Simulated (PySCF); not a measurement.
Compound: lactonitrile, C3H5NO.
SMILES with atom numbers: `[CH3:1][C@H:2]([OH:3])[C:4]#[N:5]` (hydrogens: H6, H7, H8 on C1; H9 on C2; H10 on O3)

The same species was optimised twice, with GFN2-xTB and with PBE0-D3(BJ)/def2-SVP (PySCF), and the same property calculations (PySCF, gas phase) were run on both structures.

```tsv
coordinate	GFN2-xTB	PBE0-D3(BJ)/def2-SVP	change
C2–C4 (Å)	1.458	1.479	+0.021
C4≡N5 (Å)	1.143	1.157	+0.014
C1–H8 (Å)	1.087	1.100	+0.013
C2–O3 (Å)	1.410	1.398	-0.012
C1–H6 (Å)	1.089	1.101	+0.012
C1–H7 (Å)	1.087	1.099	+0.012
C1–C2 (Å)	1.534	1.523	-0.011
C2–H9 (Å)	1.098	1.103	+0.005
O3–H10 (Å)	0.965	0.965	0.000
C4–C2–H9 (°)	108.3	106.5	-1.8
C1–C2–C4 (°)	109.1	110.6	+1.5
C2–O3–H10 (°)	109.4	108.4	-1.0
C2–C1–H8 (°)	110.3	111.3	+1.0
C1–C2–H9 (°)	110.2	109.2	-1.0
H6–C1–H8 (°)	108.7	108.0	-0.7
C2–C4–N5 (°)	177.3	178.0	+0.7
C1–C2–O3 (°)	112.7	113.2	+0.5
```

Rotational constants: A = 8556, B = 4138, C = 3055 MHz (GFN2-xTB) against A = 8672, B = 4029, C = 2998 MHz (PBE0-D3(BJ)/def2-SVP). Point groups within 0.08 Å: C1 and C1. Atoms that the bonding makes alike are paired by their places after alignment.

On the GFN2-xTB structure: HOMO (eV) -8.90 [PBE0/pcSseg-1]; LUMO (eV) 0.22 [PBE0/pcSseg-1]; dipole (D) 3.29 [PBE0/pcSseg-1]; GIAO shielding of C1 (ppm) 160.0 [PBE0/pcSseg-1]; GIAO shielding of C2 (ppm) 127.7 [PBE0/pcSseg-1]; GIAO shielding of O3 (ppm) 269.5 [PBE0/pcSseg-1]; GIAO shielding of C4 (ppm) 62.1 [PBE0/pcSseg-1]; GIAO shielding of N5 (ppm) -37.0 [PBE0/pcSseg-1].

What do these properties become on the PBE0-D3(BJ)/def2-SVP structure?

```csv
property,level,on GFN2-xTB,on PBE0-D3(BJ)/def2-SVP,change
HOMO (eV),PBE0/pcSseg-1,-8.90,-8.96,-0.06
LUMO (eV),PBE0/pcSseg-1,0.22,0.17,-0.05
dipole (D),PBE0/pcSseg-1,3.29,3.41,+0.12
"energy, GFN2-xTB geometry as zero (kcal/mol)",PBE0/pcSseg-1,0.0,-0.4,-0.4
GIAO shielding of C1 (ppm),PBE0/pcSseg-1,160.0,159.1,-0.9
GIAO shielding of C2 (ppm),PBE0/pcSseg-1,127.7,126.1,-1.6
GIAO shielding of O3 (ppm),PBE0/pcSseg-1,269.5,270.2,+0.7
GIAO shielding of C4 (ppm),PBE0/pcSseg-1,62.1,59.2,-2.9
GIAO shielding of N5 (ppm),PBE0/pcSseg-1,-37.0,-42.5,-5.5
```

The heavy atoms differ by 0.024 Å rms after alignment. Among all bonds C2–C4 changes most (+0.021 Å). Changes are differences of the printed values. Neither structure is proved a minimum here.

The values belong to the conformer `[CH3:1][C@H:2]([OH:3])[C:4]#[N:5]`: H–O3–C2–C1 -61°.

Wall times with 10 atoms in the input: PBE0/pcSseg-1 NMR shielding (2 runs), 5.9 to 9.8 s each; PBE0-D3(BJ)/def2-SVP geometry optimisation, 21 s. They ran on one thread of Arm Neoverse V1 (where recorded). This isn't a like-for-like benchmark. Some hosts were shared with other jobs, which can slow a run.
